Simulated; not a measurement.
The input, for the program:

```yaml
crystal:
  periodic: [false, false, false]
  atoms:
    - {symbol: Si, position_ang: [-0.001312, 0.000000, 0.686035]}
    - {symbol: C, position_ang: [-0.011727, 0.000000, -1.202731]}
    - {symbol: H, position_ang: [-0.442590, -0.894419, -1.661140]}
    - {symbol: H, position_ang: [-0.442590, 0.894419, -1.661140]}
    - {symbol: H, position_ang: [1.061461, 0.000000, -1.461718]}
basis:
  gaussian: {orbitals: 6-31G, point_charges: [{charge: -1.00, position_ang: [4.348, 0.449, -0.776]}]}
total_charge: 1
magnetization: {spin_polarized: false, initial_magnetization: 2}
correlation: {method: ccsdt_q_b, electrons: outside_noble_gas}
output: {forces: true}
```

```sh
$ dft run in.yaml --threads 1 --pin off --events-out ev --progress --plain --max-ram 2393MiB
```

**Question.** Roughly how long does this take on 1 thread of Arm Neoverse V2, shared host, and how much host memory?

**Answer.** 22 s wall and 0.33 GiB.

```
620 factors; integrals over basis functions are off by at most 2.4e-7 eV
mean field evaluation 1: about -8928.8843 eV, gradient 2.9e1 eV
mean field evaluation 2: about -8928.8840 eV, gradient 2.9e1 eV
mean field evaluation 4: about -8931.8415 eV, gradient 1.8e0 eV
mean field evaluation 8: about -8931.9167 eV, gradient 8.4e-2 eV
mean field evaluation 16: about -8931.8897 eV, gradient 7.2e-1 eV
mean field evaluation 32: about -8931.7416 eV, gradient 4.4e-1 eV
mean field evaluation 64: about -8931.6862 eV, gradient 2.0e-2 eV
mean field evaluation 96: about -8927.1253 eV, gradient 3.9e-2 eV
mean field evaluation 128: about -8927.4489 eV, gradient 2.8e-2 eV
mean field -8931.91684184 eV, -328.2418896670 hartree, gradient 4.3e-6 eV, S^2 2.000000; 5 other end points of the search recorded, 0 dependent functions left out
mean field evaluation 160: about -8931.7524 eV, gradient 4.0e-2 eV
determinant -8931.91684184 eV, -328.2418896670 hartree, with singles and doubles -8935.57886763 eV, -328.3764666324 hartree
determinant -8931.68613884 eV, -328.2334114879 hartree, with singles and doubles -8935.33767735 eV, -328.3676030532 hartree
determinant -8931.91684184 eV, -328.2418896670 hartree, with singles and doubles -8935.57895385 eV, -328.3764698010 hartree
determinant -8931.68613884 eV, -328.2334114879 hartree, with singles and doubles -8935.33778234 eV, -328.3676069114 hartree
6 core orbitals not correlated: weight in the atoms' cores, before any rotation towards them, 1.000 or more for the frozen orbitals, at most 0.000 for the correlated occupied ones
reference -8931.91684184 eV, -328.2418896670 hartree; 6, 4 occupied and 16, 18 virtual orbitals, 620 factors
second order -3.00609696 eV of doubles, -0.03054660 eV of singles
...
cycle  14  -3.75421541 eV  change    1.2e-5 eV  update   4.7e-5
cycle  15  -3.75421431 eV  change    1.1e-6 eV  update   2.6e-5
cycle  16  -3.75420780 eV  change    6.5e-6 eV  update   1.4e-5
cycle  17  -3.75420284 eV  change    5.0e-6 eV  update   6.8e-6
cycle  18  -3.75419919 eV  change    3.6e-6 eV  update   3.0e-6
cycle  19  -3.75419911 eV  change    7.7e-8 eV  update   1.6e-6
cycle  20  -3.75419946 eV  change   -3.5e-7 eV  update   8.6e-7
cycle  21  -3.75419985 eV  change   -3.9e-7 eV  update   4.4e-7
cycle  22  -3.75420000 eV  change   -1.5e-7 eV  update   2.3e-7
cycle  23  -3.75419996 eV  change    4.8e-8 eV  update   1.1e-7
perturbative correction -0.00443035 eV, -0.0001628123 hartree
the calculation of the forces begins
Total energy: -8935.67547214 eV, -328.3800167829 hartree
Atom 0 at    -0.001312     0.000000     0.686035 Å, force     0.424882     0.054045     1.165160 eV/Å
Atom 1 at    -0.011727     0.000000    -1.202731 Å, force     0.201151     0.017435    -2.197398 eV/Å
Atom 2 at    -0.442590    -0.894419    -1.661140 Å, force    -0.254120    -0.390645     0.336550 eV/Å
Atom 3 at    -0.442590     0.894419    -1.661140 Å, force    -0.252356     0.374062     0.340203 eV/Å
Atom 4 at     1.061461     0.000000    -1.461718 Å, force     0.660363     0.035593     0.225018 eV/Å
Dipole moment:     0.186645     0.012338     0.181537 e Å
```

Forces (eV/Å):
```
Si   0.425  0.054  1.165
C    0.201  0.017 -2.197
H   -0.254 -0.391  0.337
H   -0.252  0.374  0.340
H    0.660  0.036  0.225
```
